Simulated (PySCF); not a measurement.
Molecule: `C=CPC`, C₃H₇P.

Geometry:
```json
{"atom": "C1", "x (Å)": "1.984", "y (Å)": "-0.177", "z (Å)": "-0.643"}
{"atom": "C2", "x (Å)": "1.004", "y (Å)": "-0.337", "z (Å)": "0.251"}
{"atom": "P3", "x (Å)": "-0.268", "y (Å)": "0.885", "z (Å)": "0.703"}
{"atom": "C4", "x (Å)": "-1.804", "y (Å)": "-0.017", "z (Å)": "0.178"}
{"atom": "H5", "x (Å)": "2.054", "y (Å)": "0.720", "z (Å)": "-1.267"}
{"atom": "H6", "x (Å)": "2.760", "y (Å)": "-0.937", "z (Å)": "-0.782"}
{"atom": "H7", "x (Å)": "0.986", "y (Å)": "-1.253", "z (Å)": "0.858"}
{"atom": "H8", "x (Å)": "-0.122", "y (Å)": "1.722", "z (Å)": "-0.445"}
{"atom": "H9", "x (Å)": "-1.737", "y (Å)": "-0.429", "z (Å)": "-0.839"}
{"atom": "H10", "x (Å)": "-2.659", "y (Å)": "0.673", "z (Å)": "0.237"}
{"atom": "H11", "x (Å)": "-1.992", "y (Å)": "-0.838", "z (Å)": "0.886"}
```

Geometry PBE0-D3(BJ)/def2-SVP throughout; GIAO in PySCF 2.14, gas phase, one conformer, non-relativistic; equivalent atoms averaged; basis pcSseg-2.

**Question.** How do the absolute shieldings σ depend on the functional? (ppm; last column core-seconds on 1 thread of an Intel Xeon 6975P-C, shared host; the GGAs took longer than the global hybrids here, which isn't the general rule, and the cause wasn't traced)

**Answer.** 
```csv
functional,kind,C2,C1,C4,P3,H7,H5,H6,H8,H9/H10/H11,core-s
HF,Hartree–Fock,41.9,59.4,181.9,409.1,25.44,25.80,25.95,27.82,30.58,7.8
LDA,LDA,21.0,45.4,171.9,334.7,24.10,24.76,24.97,26.38,29.58,17
PBE,GGA,27.3,49.8,169.6,350.9,24.67,25.29,25.44,26.98,29.98,20
BLYP,GGA,21.7,46.9,164.2,323.3,24.96,25.58,25.73,27.25,30.16,20
BP86,GGA,27.9,49.9,169.4,347.3,24.77,25.37,25.51,27.05,30.04,20
OPBE,GGA,39.8,58.1,174.7,391.8,24.68,25.32,25.38,27.02,30.01,21
KT2,GGA,40.0,60.3,172.5,382.9,24.90,25.47,25.60,27.03,29.99,21
KT3,GGA,40.8,60.9,170.7,384.1,25.10,25.69,25.77,27.31,30.15,20
B97-D,GGA,32.1,54.2,168.2,350.8,25.02,25.61,25.74,27.28,30.17,21
B3LYP,global hybrid,25.2,48.3,169.0,343.0,25.00,25.55,25.71,27.32,30.21,14
PBE0,global hybrid,31.7,51.7,174.9,373.5,24.77,25.33,25.46,27.13,30.09,14
mPW1PW91,global hybrid,31.2,51.0,174.2,369.8,24.85,25.40,25.53,27.20,30.15,14
```

**Question.** Which nucleus moves most, in ppm?

**Answer.** P3 (phosphorus bonded to 2 C, H): from 323.3 ppm with BLYP to 409.1 ppm with HF. The smallest spread is 0.98 ppm, at H6. Proton shifts span only some 12 ppm, so a few tenths of a ppm matter as much there as several ppm in carbon.
